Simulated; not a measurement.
in.yaml

```yaml
crystal:
  periodic: [false, false, false]
  atoms:
    - {symbol: Cl, position_ang: [-1.943520, 0.251057, 0.000000]}
    - {symbol: H, position_ang: [-0.384520, 0.251057, 0.000000]}
    - {symbol: N, position_ang: [1.029480, 0.251057, 0.000000]}
    - {symbol: H, position_ang: [1.298561, -0.753170, 0.000000]}
basis:
  gaussian: {orbitals: cc-pVDZ, fitting: {mean_field: def2-universal-jkfit}}
magnetization: {spin_polarized: true, initial_magnetization: 2}
hamiltonian: {xc: {name: r2SCAN}}
correlation: {method: ccsdt, electrons: outside_noble_gas}
accuracy: high
```

```sh
$ dft run in.yaml --threads 1 --pin off --events-out ev --progress --plain --max-ram 2393MiB
```

Output:

```
241 factors; integrals over basis functions are off by at most 2.3e-1 eV
mean field evaluation 1: about -14035.2115 eV, gradient 2.9e1 eV
mean field evaluation 2: about -14035.2148 eV, gradient 2.9e1 eV
mean field evaluation 4: about -14039.8010 eV, gradient 7.5e0 eV
mean field evaluation 8: about -14040.1761 eV, gradient 9.9e-2 eV
mean field evaluation 16: about -14040.1712 eV, gradient 4.6e-5 eV
mean field evaluation 32: about -14040.1709 eV, gradient 1.0e-1 eV
mean field evaluation 64: about -14040.0669 eV, gradient 3.6e0 eV
mean field -14040.17118997 eV, -515.9667744615 hartree, gradient 3.4e-8 eV, S^2 2.012391; 4 other end points of the search recorded, 0 dependent functions left out
6 core orbitals not correlated: weight in the atoms' cores, before any rotation towards them, 1.000 or more for the frozen orbitals, at most 0.000 for the correlated occupied ones
reference -14013.95383863 eV, -515.0033045707 hartree; 8, 6 occupied and 28, 30 virtual orbitals, 241 factors
second order -7.60611111 eV of doubles, -0.27078890 eV of singles
cycle   1  -8.28077037 eV  change   -4.0e-1 eV  update   7.2e-2
cycle   2  -8.54364204 eV  change   -2.6e-1 eV  update   4.1e-2
cycle   3  -8.74240574 eV  change   -2.0e-1 eV  update   1.6e-2
...
cycle  24  -8.75064859 eV  change    8.8e-8 eV  update   1.7e-7
cycle  25  -8.75064865 eV  change   -5.0e-8 eV  update   7.5e-8
cycle  26  -8.75064864 eV  change    2.8e-9 eV  update   5.3e-8
cycle  27  -8.75064863 eV  change    7.4e-9 eV  update   3.0e-8
cycle  28  -8.75064865 eV  change   -1.2e-8 eV  update   2.0e-8
cycle  29  -8.75064865 eV  change   -3.0e-9 eV  update   1.1e-8
cycle  30  -8.75064865 eV  change   -1.4e-9 eV  update   8.4e-9
cycle  31  -8.75064865 eV  change    1.0e-9 eV  update   4.8e-9
cycle  32  -8.75064865 eV  change  -7.1e-11 eV  update   3.0e-9
cycle  33  -8.75064865 eV  change  -2.3e-10 eV  update   1.5e-9
Total energy: -14022.70448729 eV, -515.3248849772 hartree
```

Ran on 1 thread of Arm Neoverse V2, shared host: 36 s wall, 0.29 GiB peak host memory.
